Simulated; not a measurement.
Program: an electronic-structure code.

input.yaml

```yaml
crystal:
  periodic: [false, false, false]
  atoms:
    - { symbol: Si, position_ang: [0.00588, 0.009468, -0.007475] }
    - { symbol: H, position_ang: [0.029193, 0.050284, 1.467537] }
    - { symbol: Cl, position_ang: [1.958408, -0.018227, -0.680418] }
    - { symbol: Cl, position_ang: [-0.994229, 1.68639, -0.68075] }
    - { symbol: H, position_ang: [-0.681552, -1.181216, -0.543694] }
basis:
  gaussian: { orbitals: "6-31G*" }
hamiltonian:
  xc: b3lyp
md:
  timestep: 0.5
  n_steps: 25
  ensemble: nvt_langevin
  initial_velocities: maxwell_boltzmann
  seed: 864156
  friction: 0.01
```

Command:

```bash
$ dft run input.yaml --threads 1 --pin off --max-ram 2048MiB --backend cpu --events-out ev --progress --plain --runs-dir out
```

**Question.** Does this input run?

**Answer.** The input was rejected before any iteration.

```
Error: invalid value for `md.temperature`: is required — the nvt_* ensembles, npt_langevin and the maxwell_boltzmann velocity draw need a target temperature in K
```

Cost: the B3LYP/6-31G* dynamics run behind this (5 atoms in its input) lasted 0.02 s of wall time on one thread of Arm Neoverse V1. The host was shared with other jobs. The program was a development build.
